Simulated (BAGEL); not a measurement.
**A workflow on singlet [SiN2H5]+**

We compute a single-point energy (singlet [SiN2H5]+, HF/def2-SV(P)), then a single-point energy (doublet SiN2H5, NEVPT2(3,3)/def2-SV(P)), then the energy (doublet SiN2H5, CASPT2(3,3)/def2-SV(P)) of H5N2Si. 

The calculation is run with BAGEL 1.2.2.

### Step 1. Starting point

The species is [SiN2H5]+ (8 atoms), meant as a singlet with charge +1. As SMILES of the parent species, `N[SiH]N`. Geometry: relaxed at PBE0-D4/def2-TZVP. This is one conformer, not always the lowest. That shape belongs to the parent species and isn't relaxed for this state.

Bond lengths: N1–Si2 1.713 Å, Si2–N3 1.720 Å, N1–H4 1.008 Å, N1–H5 1.005 Å, Si2–H6 1.504 Å, N3–H7 1.008 Å, N3–H8 1.008 Å. Angles: N1–Si2–N3 106.1°, N1–Si2–H6 117.2°, N3–Si2–H6 103.6°, Si2–N1–H4 122.2°, Si2–N1–H5 121.8°, Si2–N3–H7 120.2°, Si2–N3–H8 119.6°, H4–N1–H5 112.8°, H7–N3–H8 111.5°.

### Step 2. A single-point energy at HF/def2-SV(P) (density fitting with svp-jkfit) (run 1)

calc.json reads:

```json
{ "bagel": [

{
  "title": "molecule",
  "basis": "def2-sv_p_.json",
  "df_basis": "svp-jkfit",
  "angstrom": "false",
  "geometry": [
    { "atom": "N", "xyz": [    -1.94074495,     1.17561185,    -1.45185390 ] },
    { "atom": "Si", "xyz": [     0.99721226,     1.09586541,    -0.09578644 ] },
    { "atom": "N", "xyz": [     1.49194255,    -1.98911249,     0.80334525 ] },
    { "atom": "H", "xyz": [    -3.43532934,     0.27307865,    -0.68897147 ] },
    { "atom": "H", "xyz": [    -2.45021511,     2.55000966,    -2.65844404 ] },
    { "atom": "H", "xyz": [     1.35379980,     2.55887815,     2.31510348 ] },
    { "atom": "H", "xyz": [     1.38101563,    -3.39015544,    -0.48223543 ] },
    { "atom": "H", "xyz": [     2.77582248,    -2.38198655,     2.15336560 ] }
  ]
},

{ "title": "hf", "charge": 1 },

{ "title": "print", "file": "orbitals.molden", "orbitals": "true" }

]}
```

The basis set def2-SV(P) is read from a file made from the Basis Set Exchange's data (not shown).

On the command line:

```sh
$ BAGEL_NUM_THREADS=1 BAGEL calc.json > calc.out
```

The log of the run:

```text
* using 1 threads per process

  ===============================================================
  ===============================================================

  *** Geometry ***

  { "atom" : "N", "xyz" : [     -1.940745,      1.175612,     -1.451854 ] },
  { "atom" : "Si", "xyz" : [      0.997212,      1.095865,     -0.095786 ] },
  { "atom" : "N", "xyz" : [      1.491943,     -1.989112,      0.803345 ] },
  { "atom" : "H", "xyz" : [     -3.435329,      0.273079,     -0.688971 ] },
  { "atom" : "H", "xyz" : [     -2.450215,      2.550010,     -2.658444 ] },
  { "atom" : "H", "xyz" : [      1.353800,      2.558878,      2.315103 ] },
  { "atom" : "H", "xyz" : [      1.381016,     -3.390155,     -0.482235 ] },
  { "atom" : "H", "xyz" : [      2.775822,     -2.381987,      2.153366 ] },

  Number of auxiliary basis functions:      372

  Since a DF basis is specified, we compute 2- and 3-index integrals:
    o Being stored without compression. Storage requirement is 0.009 GB

  Number of basis functions:       56
  Number of electrons      :       33

    * METHOD: MOLECULE                             0.12

  *** RHF ***

  === Nuclear Repulsion ===
   111.0287706526

      * DIIS with orbital gradients will be used.

  === RHF iteration (def2-sv_p_.json) ===
      0       -400.06333357          0.02784187           0.02
      1       -400.20959759          0.01844733           0.03
      2       -400.28731245          0.00190240           0.02
      3       -400.28869552          0.00070113           0.02
      4       -400.28882195          0.00016302           0.02
      5       -400.28883708          0.00005304           0.02
      6       -400.28883926          0.00001838           0.02
      7       -400.28883958          0.00000564           0.02
      8       -400.28883960          0.00000137           0.02
      9       -400.28883961          0.00000051           0.02
     10       -400.28883961          0.00000029           0.02
     11       -400.28883961          0.00000011           0.03
     12       -400.28883961          0.00000004           0.02
     13       -400.28883961          0.00000002           0.02
     14       -400.28883961          0.00000001           0.02
    * SCF iteration converged.

    * Permanent dipole moment:
           (   -0.729518,    -0.453658,     0.277407) a.u.

    * METHOD: HF                                   0.45

    * METHOD: PRINT                                0.01

  ===============================================================
```

It took 0.7 s on 1 thread of Arm Neoverse V1, shared host; peak memory 0.15 GiB.

### Step 3. Doublet neutral SiN2H5: the energy at NEVPT2(3,3)/def2-SV(P) (density fitting with svp-jkfit) (run 2)

calc.json reads:

```json
{ "bagel" : [

{
  "title" : "molecule",
  "basis" : "def2-sv_p_.json",
  "df_basis" : "svp-jkfit",
  "angstrom" : false,
  "geometry" : [
    { "atom" : "N", "xyz" : [    -1.94074495,     1.17561185,    -1.45185390 ] },
    { "atom" : "Si", "xyz" : [     0.99721226,     1.09586541,    -0.09578644 ] },
    { "atom" : "N", "xyz" : [     1.49194255,    -1.98911249,     0.80334525 ] },
    { "atom" : "H", "xyz" : [    -3.43532934,     0.27307865,    -0.68897147 ] },
    { "atom" : "H", "xyz" : [    -2.45021511,     2.55000966,    -2.65844404 ] },
    { "atom" : "H", "xyz" : [     1.35379980,     2.55887815,     2.31510348 ] },
    { "atom" : "H", "xyz" : [     1.38101563,    -3.39015544,    -0.48223543 ] },
    { "atom" : "H", "xyz" : [     2.77582248,    -2.38198655,     2.15336560 ] }
  ]
},

{ "title" : "hf", "charge" : 1 },

{ "title" : "casscf", "nstate" : 1, "nact" : 3, "nclosed" : 15, "nspin" : 1, "active" : [14, 17, 20], "maxiter" : 200, "natocc" : true },

{
  "title" : "nevpt2",
  "nstate" : 1,
  "nact" : 3,
  "nclosed" : 15,
  "nspin" : 1,
  "active" : [14, 17, 20],
  "maxiter" : 200,
  "natocc" : true,
  "ncore" : 7
},

{ "title" : "print", "file" : "orbitals.molden", "orbitals" : true }

]}
```

The basis set def2-SV(P) is read from a file made from the Basis Set Exchange's data (not shown).

On the command line:

```sh
$ BAGEL_NUM_THREADS=1 BAGEL calc.json > calc.out
```

The log of the run:

```text
* using 1 threads per process

  ===============================================================
  ===============================================================

  *** Geometry ***

  { "atom" : "N", "xyz" : [     -1.940745,      1.175612,     -1.451854 ] },
  { "atom" : "Si", "xyz" : [      0.997212,      1.095865,     -0.095786 ] },
  { "atom" : "N", "xyz" : [      1.491943,     -1.989112,      0.803345 ] },
[... 4 lines of this table left out ...]
  { "atom" : "H", "xyz" : [      2.775822,     -2.381987,      2.153366 ] },

  Number of auxiliary basis functions:      372

  Since a DF basis is specified, we compute 2- and 3-index integrals:
    o Being stored without compression. Storage requirement is 0.009 GB

[... 18 lines left out ...]
    * SCF iteration converged.
[... 1 line left out ...]
    * Permanent dipole moment:
[... 28 lines left out ...]
    * Second-order optimization converged. *
[... 5 lines left out ...]
      0  0      -400.54741719     4.71e-02      0.00
      1  0      -400.56119251     1.58e-03      0.00
      2  0      -400.56122048     2.65e-04      0.00
[... 4 lines of this table left out ...]
      7  0 *    -400.56122100     7.66e-16      0.00

     * ci vector, state   0, <S^2> = 0.7500
       2a.    -0.9951609891
       .a2    -0.0849169019

    * METHOD: CASSCF                               1.53

    * freezing 7 orbitals

  === DF-NEVPT2 calculation ===

    * 3-index integral transformation done
    * assembly done

      NEVPT2 correlation energy:   -0.3764133399      0.05

          (+0)     -0.3267543931
          (+0)'    -0.0049176690
          (+1)     -0.0139920686
          (+1)'    -0.0001114203
          (+2)     -0.0002324674
          (-1)     -0.0223226983
          (-1)'    -0.0017772269
          (-2)     -0.0063053965

      NEVPT2 total energy:       -400.9376343364

    * METHOD: NEVPT2                               0.11

    * METHOD: PRINT                                0.01

  ===============================================================
```

It took 2.4 s on 1 thread of Arm Neoverse V1, shared host; peak memory 0.15 GiB.

### Step 4. Doublet neutral SiN2H5: the energy at CASPT2(3,3)/def2-SV(P) (density fitting with svp-jkfit) (run 3)

caspt2.json reads:

```json
{ "bagel": [

{
  "title": "molecule",
  "basis": "def2-sv_p_.json",
  "df_basis": "svp-jkfit",
  "geometry": [
    { "atom": "N", "xyz": [    -1.94074495,     1.17561185,    -1.45185390 ] },
    { "atom": "Si", "xyz": [     0.99721226,     1.09586541,    -0.09578644 ] },
    { "atom": "N", "xyz": [     1.49194255,    -1.98911249,     0.80334525 ] },
    { "atom": "H", "xyz": [    -3.43532934,     0.27307865,    -0.68897147 ] },
    { "atom": "H", "xyz": [    -2.45021511,     2.55000966,    -2.65844404 ] },
    { "atom": "H", "xyz": [     1.35379980,     2.55887815,     2.31510348 ] },
    { "atom": "H", "xyz": [     1.38101563,    -3.39015544,    -0.48223543 ] },
    { "atom": "H", "xyz": [     2.77582248,    -2.38198655,     2.15336560 ] }
  ]
},

{
  "title": "hf",
  "charge": 1
},

{
  "title": "casscf",
  "nstate": 1,
  "nact": 3,
  "nclosed": 15,
  "nspin": 1,
  "active": [14, 17, 20],
  "maxiter": 200,
  "natocc": "true"
},

{
  "title": "print",
  "file": "orbitals.molden",
  "orbitals": "true"
},

{
  "title": "smith",
  "method": "caspt2",
  "ms": "true",
  "xms": "true",
  "sssr": "true",
  "shift": 0.2,
  "shift_imag": "true",
  "ncore": 7
}

]}
```

The basis set def2-SV(P) is read from a file made from the Basis Set Exchange's data (not shown).

On the command line:

```sh
$ BAGEL_NUM_THREADS=1 BAGEL caspt2.json > caspt2.out
```

The log of the run:

```text
* using 1 threads per process

  ===============================================================
  ===============================================================

  *** Geometry ***

  { "atom" : "N", "xyz" : [     -1.940745,      1.175612,     -1.451854 ] },
  { "atom" : "Si", "xyz" : [      0.997212,      1.095865,     -0.095786 ] },
  { "atom" : "N", "xyz" : [      1.491943,     -1.989112,      0.803345 ] },
[... 4 lines of this table left out ...]
  { "atom" : "H", "xyz" : [      2.775822,     -2.381987,      2.153366 ] },

  Number of auxiliary basis functions:      372

  Since a DF basis is specified, we compute 2- and 3-index integrals:
    o Being stored without compression. Storage requirement is 0.009 GB

[... 18 lines left out ...]
    * SCF iteration converged.
[... 1 line left out ...]
    * Permanent dipole moment:
[... 28 lines left out ...]
    * Second-order optimization converged. *
[... 11 lines left out ...]
     * ci vector, state   0, <S^2> = 0.7500
[... 16 lines left out ...]
    * Zeroth order energy : state  0       -1.0889401787
[... 4 lines left out ...]
       #      aibj      arbs      arbi      airj      risj      airs      arst      rist         Etot      error   time
[... 2 lines left out ...]
       0  -0.32685  -0.00814  -0.02397  -0.01604  -0.00037  -0.00477  -0.00176  -0.00010   -0.3820022  0.0015842   0.03
       1  -0.32712  -0.00819  -0.02402  -0.01621  -0.00040  -0.00486  -0.00180  -0.00011   -0.3827122  0.0002717   0.03
       2  -0.32713  -0.00819  -0.02402  -0.01621  -0.00040  -0.00486  -0.00180  -0.00011   -0.3827329  0.0000597   0.03
       3  -0.32712  -0.00819  -0.02403  -0.01621  -0.00040  -0.00486  -0.00180  -0.00011   -0.3827338  0.0000130   0.03
       4  -0.32712  -0.00819  -0.02403  -0.01621  -0.00040  -0.00486  -0.00180  -0.00011   -0.3827339  0.0000027   0.03
       5  -0.32712  -0.00819  -0.02403  -0.01621  -0.00040  -0.00486  -0.00180  -0.00011   -0.3827339  0.0000006   0.03

      ------------------------------------------------------------------------------------------------------------------

    * CASPT2 energy : state  0     -400.9458506997
        w/o shift correction       -400.9439548635
        reference weight              0.8890718193

    * METHOD: SMITH                                0.26

  ===============================================================
```

Run time: 2.6 s. Hardware: 1 thread of Arm Neoverse V1, shared host; peak memory 0.15 GiB.

### Step 5. Results

| quantity | value |
| --- | --- |
| run 1, HF/def2-SV(P): total energy | -400.28884 Eh |
| run 1, HF/def2-SV(P): HOMO energy | -16.86 eV |
| run 1, HF/def2-SV(P): LUMO energy | -6.19 eV |
| run 1, HF/def2-SV(P): HOMO–LUMO gap | 10.67 eV |
| doublet neutral SiN2H5, run 2: total energy | -400.93763 Eh |
| doublet neutral SiN2H5, run 3: total energy | -400.94585 Eh |
